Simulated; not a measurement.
# PH− (quartet): inputs that go wrong at distance P1–H2 = 2.113 Å

2 inputs are run for PH− (quartet) as typed; the log has to tell whether the result can be used and what must change.

The runs use an electronic-structure code, Gaussian basis; the settings change from run to run.

15 further runs of the same task are left out: 14 that didn't finish, 1 set aside as unsound or not needed.

## Step 1: The geometry

The geometry derives from a PBE0/def2-TZVPD stationary point (not a proven minimum). One bond is set to the value named and the two fragments are kept rigid.

2 atoms, charge -1, spin multiplicity 4.

Atoms are counted from 1 here; the program's logs count them from 0.

No contacts short enough for the rule that draws bonds.

Coordinates:

```
P     0.0000    0.0000    0.0000
H     0.0000    0.0000    2.1130
```

## Step 2: Input 1

Contents of in.yaml:

```yaml
crystal:
  periodic: [false, false, false]
  atoms:
    - {symbol: P, position_ang: [0.000000, 0.000000, 0.000000]}
    - {symbol: H, position_ang: [0.000000, 0.000000, 2.113000]}
basis:
  gaussian: {orbitals: def2-SVPD, point_charges: [{charge: -1.00, position_ang: [4.254, 0.448, 0.327]}]}
total_charge: -1
magnetization: {spin_polarized: false, initial_magnetization: 3}
hamiltonian: {xc: r2scan}
correlation: {active_space: {window: {electrons: 5, orbitals: 5}}}
accuracy: high
```

Command:

```sh
dft run in.yaml --threads 1 --pin off --events-out ev --progress --plain --max-ram 2393MiB
```

The program printed:

```text
Error: invalid value for `correlation.active_space`: it starts from restricted Hartree–Fock orbitals; set hamiltonian.xc: hf without magnetization.spin_polarized
```

Run time: 0.03 s. Hardware: 1 thread of Arm Neoverse V2, shared host.

**Diagnosis.** The run was refused. An active space is asked on a functional's orbitals. To mend it, start from Hartree-Fock.

## Step 3: Input 2

Contents of in.yaml:

```yaml
crystal:
  periodic: [false, false, false]
  atoms:
    - {symbol: P, position_ang: [0.000000, 0.000000, 0.000000]}
    - {symbol: H, position_ang: [0.000000, 0.000000, 2.113000]}
basis:
  gaussian: {orbitals: "6-31++G**"}
total_charge: -1
magnetization: {spin_polarized: false, initial_magnetization: 3}
correlation: {method: fic_mrcisd_q, electrons: valence}
accuracy: high
output: {forces: true}
```

The command is unchanged.

The program printed:

```text
Error: this correlation method needs an active space: name one as the reference
```

It took 0.03 s on 1 thread of Arm Neoverse V2, shared host.

**Diagnosis.** The run was refused. This method needs an active space and has none. Cure: add an active_space block.

## Step 4: How the runs ended

```
input                     level    ended                                                cause    time
    1     CASSCF(5,5)/def2-SVPD  refused  an active space is asked on a functional's orbitals  0.03 s
    2  'fic_mrcisd_q'/6-31++G**  refused       this method needs an active space and has none  0.03 s
```

2 refused.
